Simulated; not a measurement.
# An elementary step

Start structure (BSiH6Cl, closed shell), relaxed at PBE0-D4/def2-TZVP:

B1  (-0.994, -0.371, 0.195)
Si2  (0.994, -0.573, -0.042)
H3  (-1.691, -0.552, -0.762)
H4  (-1.480, -0.600, 1.267)
H5  (-0.298, 2.124, -0.567)
Cl6  (-1.171, 1.804, 0.324)
H7  (1.365, -1.945, -0.494)
H8  (1.479, 0.379, -1.098)
H9  (1.795, -0.265, 1.178)
(Å)

The step: BSiH₆Cl ([SiH3][BH2][ClH]) → BSiH₆Cl ([Cl][BH2]1[H][SiH3]1); bonds formed: B1–H5, Si2–H5; dative contacts that become bonds: B1–Cl6; bonds broken: H5–Cl6; bonds weakened to dative contacts: B1–Si2. Program: an electronic-structure code. Basis: def2-TZVPP and def2-QZVPP. Cores are frozen in the correlated methods. Extrapolation: Hartree–Fock as exp(−7.88 √X), correlation as X^−2.97. Energies below are by CCSD(T) at an estimated basis limit (MP2 extrapolated from triple and quadruple zeta, plus CCSD(T) − MP2 in triple zeta).

(1) What are the electronic barrier and the energy of the step, from the start structure to the end structure? (Judge from chemistry; the value comes from the calculation.)

The T1 diagnostic stays at or below 0.013.

## Answers

(1) By the calculation: Barrier 42.3 kJ/mol; step energy -97.8 kJ/mol (downhill); reverse barrier, their difference, 140.1 kJ/mol. Barrier and step energy count from the start structure, the reverse barrier from the end structure.

The saddle point: One imaginary mode of 347i cm⁻¹.
| pair | start (Å) | saddle (Å) | end (Å) |
| --- | --- | --- | --- |
| B1–H5 | 2.70 | 1.63 | 1.33 |
| B1–Cl6 | 2.19 | 2.28 | 1.81 |
| Si2–H5 | 3.04 | 2.16 | 1.61 |
| B1–Si2 | 2.01 | 2.06 | 2.23 |
| H5–Cl6 | 1.29 | 1.37 | 2.53 |

Zero-point energy (harmonic, PBE0-D4): ZPE is 142.5 kJ/mol at the start and 136.7 kJ/mol at the saddle, so the barrier goes from 42.3 to 36.5 kJ/mol.

Labels in which every atom is bracketed show which atoms are joined, not bond orders.

For scale, one of the runs: CCSD(T)/def2-TZVPP, 199 basis functions, launched by `dft run in.yaml --threads 2 --pin off --events-out ev --progress --plain --max-ram 4352MiB`. Hardware: 2 CPU threads of an Arm Neoverse V2, shared host. Wall time 42 s; peak host memory 2.2 GiB.
